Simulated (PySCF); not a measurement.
# CHF (SMILES [CH]F) at CCSDT/STO-3G

What is the energy change on altering one bond length of CHF at CCSDT/STO-3G? 

Program for the calculation: PySCF 2.14.0.

22 further runs of the same task are left out: 10 that didn't finish, 12 set aside as unsound or not needed.

### 1 Starting point

CHF has 3 atoms, charge 0, and is taken as a singlet. As SMILES, `[CH]F`. The shape is that of a GFN2-xTB optimisation.

Bond lengths: C1–F2 1.316 Å, C1–H3 1.069 Å. Angles: F2–C1–H3 121.3°.

### 2 A single-point energy at CCSDT/STO-3G

The input, calc.py:

```python
from pyscf import gto, scf, cc

mol = gto.M(
    atom='''
C       -0.128130      -0.359190      -0.106370
F        0.969610      -0.011280       0.530170
H       -0.841470       0.370470      -0.423800
''',
    spin=0,
    verbose=3,
    basis='sto-3g',
    max_memory=1860,
)

calc0 = scf.RHF(mol)
calc0.conv_tol = 1e-10
calc0.kernel()
if not calc0.converged:
    calc0 = calc0.newton().run(calc0.mo_coeff, calc0.mo_occ)

mycc = cc.CCSDT(calc0, frozen=2)
mycc.kernel()
e_final = mycc.e_tot
print('E = %.10f Eh' % e_final)
```

On the command line:

```console
$ OMP_NUM_THREADS=1 python calc.py
```

The log of the run:

```text
converged SCF energy = -135.858590763097
_make_eris_incore_RCCSDT

WARN: A large `blksize` is being used, which may cause large memory consumption
      for storing contraction intermediates. If memory is sufficient, consider using
      `pyscf.cc.rccsdt_highm.RCCSDT` instead.

WARN: A large `blksize_oovv` is being used, which may cause large memory consumption
      for storing contraction intermediates. If memory is sufficient, consider using
      `pyscf.cc.rccsdt_highm.RCCSDT` instead.

WARN: A large `blksize_oooo` is being used, which may cause large memory consumption
      for storing contraction intermediates. If memory is sufficient, consider using
      `pyscf.cc.rccsdt_highm.RCCSDT` instead.

RCCSDT converged
E(RCCSDT) = -135.9498459987697   E_corr = -0.09125523567265437
E_corr(same-spin) = -0.0132372005271901
E_corr(oppo-spin) = -0.0780180351454643
E = -135.9498459988 Eh
```

It took 0.91 s on 1 thread of Arm Neoverse V1, shared host; peak memory 0.1 GiB.

### 3 The distorted shape at the same level

The input, input.py:

```python
from pyscf import gto, cc

mol = gto.M(
    atom='''
C       -0.677034      -0.533156      -0.424660
F        0.969610      -0.011280       0.530170
H       -1.390374       0.196504      -0.742090
''',
    basis='sto-3g',
    max_memory=1860,
    verbose=3,
)

hf = mol.RHF()
hf.conv_tol = 1e-10
hf.kernel()
if not hf.converged:
    hf = hf.newton().run(hf.mo_coeff, hf.mo_occ)

mycc = cc.CCSDT(hf, frozen=2)
mycc.kernel()
e_final = mycc.e_tot
print('Final energy', e_final)
```

On the command line:

```console
$ OMP_NUM_THREADS=1 python input.py
```

The log of the run:

```text
converged SCF energy = -135.664099495595
_make_eris_incore_RCCSDT

WARN: A large `blksize` is being used, which may cause large memory consumption
      for storing contraction intermediates. If memory is sufficient, consider using
      `pyscf.cc.rccsdt_highm.RCCSDT` instead.

WARN: A large `blksize_oovv` is being used, which may cause large memory consumption
      for storing contraction intermediates. If memory is sufficient, consider using
      `pyscf.cc.rccsdt_highm.RCCSDT` instead.

WARN: A large `blksize_oooo` is being used, which may cause large memory consumption
      for storing contraction intermediates. If memory is sufficient, consider using
      `pyscf.cc.rccsdt_highm.RCCSDT` instead.

RCCSDT converged
E(RCCSDT) = -135.8315589821628   E_corr = -0.1674594865675294
E_corr(same-spin) = -0.0082487834907396
E_corr(oppo-spin) = -0.15921070307679
Final energy -135.83155898216285
```

Run time: 1.3 s. Hardware: 1 thread of Arm Neoverse V1, shared host; peak memory 0.12 GiB.

### 4 Outcome

At CCSDT/STO-3G, 2 core orbitals frozen:

```
                                                         quantity          value
                                        first shape: total energy  -135.94985 Eh
                first shape: dipole moment (Hartree–Fock density)         1.51 D
                 first shape: HOMO energy (Hartree–Fock orbitals)       -7.40 eV
                 first shape: LUMO energy (Hartree–Fock orbitals)        6.64 eV
               first shape: HOMO–LUMO gap (Hartree–Fock orbitals)       14.04 eV
         first shape: correlation energy (2 core orbitals frozen)      -91.3 mEh
                                       first shape: T1 diagnostic          0.024
                                    distorted shape: total energy  -135.83156 Eh
            distorted shape: dipole moment (Hartree–Fock density)         2.02 D
             distorted shape: HOMO energy (Hartree–Fock orbitals)       -7.66 eV
             distorted shape: LUMO energy (Hartree–Fock orbitals)        5.24 eV
           distorted shape: HOMO–LUMO gap (Hartree–Fock orbitals)       12.90 eV
     distorted shape: correlation energy (2 core orbitals frozen)     -167.5 mEh
                                   distorted shape: T1 diagnostic          0.059
energy change with the C1–F2 bond stretched from 1.316 to 1.974 Å       3.219 eV
```

With the C1–F2 bond stretched from 1.316 to 1.974 Å the energy rises by 3.22 eV (311 kJ/mol). The first shape isn't relaxed at this level, so the change isn't measured from a minimum. The minimal basis adds a large error of its own. The T1 diagnostic (first shape) of 0.024 is above the customary mark for such species, so a single reference may not serve. Mulliken charges (first shape) of the mean-field density run from -0.11 on F2 to +0.07 on C1; they depend strongly on the basis. The T1 diagnostic (distorted shape) of 0.059 is above the customary mark for such species, so a single reference may not serve. Mulliken charges (distorted shape) of the mean-field density run from -0.13 on F2 to +0.08 on C1.
